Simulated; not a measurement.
Ideal-gas functions of `[BH2][AlH][OH]` at 500 K and 1 bar, from a frequency run at PBE0-D4/def2-TZVP.

Molar mass 57.83 g/mol, point group Cs (symmetry number 1), electronic degeneracy 1, moments of inertia 20.806, 88.166, 104.867 u Å². Harmonic wavenumbers (cm⁻¹, unscaled): 159, 161, 312, 440, 537, 573, 592, 702, 835, 871, 1154, 1884, 2564, 2638, 3955.

Use S(trans) = R[1.5 ln M + 2.5 ln T − 1.1517]; rotational temperatures θ = 24.2544 K / I; S(rot) = R[ln(√π/σ · √(T³/θAθBθC)) + 1.5]; for each mode x = 1.438777 ν̃/T, S = R[x/(eˣ − 1) − ln(1 − e⁻ˣ)] and H = RT x/(eˣ − 1); 1 cm⁻¹ = 0.0119627 kJ/mol; R = 8.31446 J/(mol·K).

**Question.** By hand: the entropy, in J/(mol·K).

**Answer.** Translation 170.2. Rotation: θ = 1.1657, 0.2751, 0.2313 K, giving 105.6. Vibration, mode by mode: 14.89, 14.79, 9.48, 6.89, 5.48, 5.04, 4.82, 3.75, 2.78, 2.56, 1.34, 0.24, 0.04, 0.04, 0.00, in all 72.1. Electronic 0.0. Sum 347.9 J/(mol·K).

**Question.** By hand: H − E and G − E in kJ/mol, counted from the electronic energy.

**Answer.** Zero-point energy ½ × 17377 × 0.0119627 = 103.9; thermal vibration 20.0; translation, rotation and pV give 4 RT = 16.6. H − E = 140.5 kJ/mol, and G − E = 140.5 − 500 × 347.9/1000 = -33.4 kJ/mol.

Vibration gives 21 % of the entropy. The sum counts one conformer and one mirror image; others add a mixing term.

Wall-clock times of runs on this molecule (7 atoms): PBE0-D4/def2-TZVP relaxation, 9 s; PBE0-D4/def2-TZVP vibrational analysis, 46 s. They ran on 2 threads of Arm Neoverse V1. The hosts were shared, and the program was a development build.
